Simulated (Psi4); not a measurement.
# CH3BF (SMILES C[B]F) at UB3LYP/cc-pVTZ (sweep point 6)

What is the vertical doublet–quartet gap of CH3BF at UB3LYP/cc-pVTZ (sweep point 6)? Input form: a Python script.

The results are computed with Psi4 1.11.

4 further runs of the same task are left out: 4 set aside as unsound or not needed.

## 1. Starting point

The species is CH3BF (6 atoms), meant as a doublet with charge 0. SMILES: `C[B]F`. Geometry: relaxed at PBE0-D4/def2-TZVP.

Bond lengths: C1–B2 1.554 Å, B2–F3 1.311 Å, C1–H4 1.094 Å, C1–H5 1.095 Å, C1–H6 1.094 Å. Angles: C1–B2–F3 123.9°, B2–C1–H4 109.5°, B2–C1–H5 112.9°, B2–C1–H6 109.7°, H4–C1–H5 109.3°, H4–C1–H6 105.8°, H5–C1–H6 109.3°.

## 2. The energy at UB3LYP/cc-pVTZ (sweep point 6)

Contents of run.py:

```python
import psi4

psi4.set_memory(1600000000)
psi4.set_num_threads(1)
psi4.set_output_file('ch3bf.out', False)

molecule = psi4.geometry("""
0 2
C     -0.303700     0.310500    -0.173700
B      0.287400    -1.067600     0.235500
F      1.486600    -1.228900     0.739300
H     -1.223500     0.495700     0.389500
H      0.393200     1.138600    -0.009600
H     -0.597900     0.287900    -1.227200
units angstrom
symmetry c1
""")

options = {'basis': 'cc-pVTZ', 'reference': 'uks', 'puream': True, 'scf_type': 'pk', 'dft_radial_points': 99, 'dft_spherical_points': 590, 'maxiter': 150}
psi4.set_options(options)

E = psi4.energy('B3LYP')
print('E =', round(E, 9))
```

Command:

```console
$ python run.py
```

ch3bf.out:

```text
[...]
  Running in c1 symmetry.
[...]
  Nuclear repulsion =   57.584933907497522
[...]
  Multiplicity = 2
[...]
  Nalpha       = 12
  Nbeta        = 11
[...]
    Number of basis functions: 132
[...]
   @UKS iter   1:  -164.36825446504446   -3.31077e-01   6.10120e-03 DIIS/ADIIS
[...]
   @UKS iter   8:  -164.65861199186909   -5.41547e-08   6.00441e-07 DIIS
[...]
   @S^2 Observed:                7.514498656E-01
[...]
    Orbital Energies [Eh]
    ---------------------
    Alpha Occupied:
       1A    -24.710612     2A    -10.169397     3A     -6.819808
       4A     -1.235781     5A     -0.723484     6A     -0.565992
       7A     -0.486829     8A     -0.478811     9A     -0.428740
      10A     -0.415630    11A     -0.394476    12A     -0.198912
    Alpha Virtual:
      13A     -0.030789    14A      0.045444    15A      0.089755
      16A      0.094687    17A      0.106662    18A      0.159302
      19A      0.206992    20A      0.211862    21A      0.250866
      22A      0.252567    23A      0.277011    24A      0.350596
      25A      0.396683    26A      0.412339    27A      0.441036
[...]
  @UKS Final Energy:  -164.65861199186909
   => Energetics <=
    Nuclear Repulsion Energy =             57.5849339074975219
    One-Electron Energy =                -339.2622955575894821
    Two-Electron Energy =                 134.0539413817280376
    DFT Exchange-Correlation Energy =     -17.0351917235051857
    Empirical Dispersion Energy =           0.0000000000000000
    VV10 Nonlocal Energy =                  0.0000000000000000
    Total Energy =                       -164.6586119918690940
[...]
 Multipole Moments:
 ------------------------------------------------------------------------------------
     Multipole            Electronic (a.u.)      Nuclear  (a.u.)        Total (a.u.)
 ------------------------------------------------------------------------------------
 L = 1.  Multiply by 2.5417464519 to convert [e a0] to [Debye]
 Dipole X            :          3.3011998           -3.5504683           -0.2492685
 Dipole Y            :         -4.1225121            4.5778217            0.4553096
 Dipole Z            :          1.8387597           -1.9948182           -0.1560586
 Magnitude           :                                                    0.5420294
[...]
```

Standard output:

```text
E = -164.658611992
```

Wall time 19 s (1 thread of AMD EPYC 9R45 (Zen 5), shared host); peak memory 0.95 GiB.

## 3. The quartet at the same level

Contents of job.py:

```python
import psi4

psi4.set_memory('1600 MB')
psi4.set_num_threads(1)
psi4.set_output_file('ch3bf.out', False)

geom = psi4.geometry("""
0 4
C     -0.303700     0.310500    -0.173700
B      0.287400    -1.067600     0.235500
F      1.486600    -1.228900     0.739300
H     -1.223500     0.495700     0.389500
H      0.393200     1.138600    -0.009600
H     -0.597900     0.287900    -1.227200
symmetry c1
""")

options = {'basis': 'cc-pVTZ', 'reference': 'uks', 'puream': True, 'scf_type': 'pk', 'dft_radial_points': 99, 'dft_spherical_points': 590, 'maxiter': 150}
psi4.set_options(options)

e = psi4.energy("b3lyp")
print(f'total energy {e:.8f} hartree = {e * 27.211386:.5f} eV')
for k, v in sorted(psi4.core.scalar_variables().items()):
    print(f'{k:45s} {v:18.10f}')
```

Command:

```console
$ python job.py
```

ch3bf.out:

```text
[...]
  Running in c1 symmetry.
[...]
  Nuclear repulsion =   57.584933907497522
[...]
  Multiplicity = 4
[...]
  Nalpha       = 13
  Nbeta        = 10
[...]
    Number of basis functions: 132
[...]
   @UKS iter   1:  -164.03896213956887   -1.78491e-03   6.00298e-03 ADIIS/DIIS
[...]
   @UKS iter  11:  -164.38289021360694   -1.39672e-07   3.75065e-07 DIIS
[...]
   @S^2 Observed:                3.754679441E+00
[...]
    Orbital Energies [Eh]
    ---------------------
    Alpha Occupied:
       1A    -24.717758     2A    -10.263978     3A     -6.786168
       4A     -1.240736     5A     -0.797420     6A     -0.575242
       7A     -0.508553     8A     -0.495484     9A     -0.487919
      10A     -0.466201    11A     -0.458179    12A     -0.192335
      13A     -0.112031
    Alpha Virtual:
      14A      0.023006    15A      0.066265    16A      0.071457
      17A      0.104778    18A      0.162994    19A      0.185435
      20A      0.196685    21A      0.230383    22A      0.239961
      23A      0.256922    24A      0.334381    25A      0.369357
[...]
  @UKS Final Energy:  -164.38289021360694
   => Energetics <=
    Nuclear Repulsion Energy =             57.5849339074975219
    One-Electron Energy =                -338.5593758031105835
    Two-Electron Energy =                 133.6071184956838636
    DFT Exchange-Correlation Energy =     -17.0155668136777649
    Empirical Dispersion Energy =           0.0000000000000000
    VV10 Nonlocal Energy =                  0.0000000000000000
    Total Energy =                       -164.3828902136069416
[...]
 Multipole Moments:
 ------------------------------------------------------------------------------------
     Multipole            Electronic (a.u.)      Nuclear  (a.u.)        Total (a.u.)
 ------------------------------------------------------------------------------------
 L = 1.  Multiply by 2.5417464519 to convert [e a0] to [Debye]
 Dipole X            :          3.0678606           -3.5504683           -0.4826077
 Dipole Y            :         -3.3070470            4.5778217            1.2707746
 Dipole Z            :          1.6452996           -1.9948182           -0.3495186
 Magnitude           :                                                    1.4035461
[...]
```

The script printed:

```text
total energy -164.38289021 hartree = -4473.08628 eV
CURRENT ENERGY                                   -164.3828902136
CURRENT REFERENCE ENERGY                         -164.3828902136
DD SOLVATION ENERGY                                 0.0000000000
DFT FUNCTIONAL TOTAL ENERGY                      -164.3828902136
DFT TOTAL ENERGY                                 -164.3828902136
DFT VV10 ENERGY                                     0.0000000000
DFT XC ENERGY                                     -17.0155668137
GRID ELECTRONS ALPHA                               13.0000000319
GRID ELECTRONS BETA                                10.0000000292
GRID ELECTRONS TOTAL                               23.0000000612
NUCLEAR REPULSION ENERGY                           57.5849339075
ONE-ELECTRON ENERGY                              -338.5593758031
PCM POLARIZATION ENERGY                             0.0000000000
PE ENERGY                                           0.0000000000
SCF ITERATION ENERGY                             -164.3828902136
SCF ITERATIONS                                     11.0000000000
SCF TOTAL ENERGY                                 -164.3828902136
TWO-ELECTRON ENERGY                               133.6071184957
XC GRID RADIAL POINTS                              99.0000000000
XC GRID SPHERICAL POINTS                          590.0000000000
XC GRID TOTAL POINTS                           335926.0000000000
```

Run time: 24 s. Hardware: 1 thread of AMD EPYC 9R45 (Zen 5), shared host; peak memory 0.95 GiB.

## 4. Results

At UB3LYP/cc-pVTZ (sweep point 6):

| quantity | value |
| --- | --- |
| doublet: total energy | -164.65861 Eh |
| doublet: dipole moment | 1.38 D |
| doublet: HOMO energy (highest over α and β) | -5.41 eV |
| doublet: LUMO energy (lowest over α and β) | -1.56 eV |
| doublet: ⟨S²⟩ | 0.751 |
| quartet: total energy | -164.38289 Eh |
| quartet: dipole moment | 3.57 D |
| quartet: HOMO energy (highest over α and β) | -3.05 eV |
| quartet: ⟨S²⟩ | 3.755 |
| vertical energy of the quartet above the doublet | 7.503 eV |

**Reading.** At this shape the quartet lies 7.50 eV (173 kcal/mol) above the doublet.
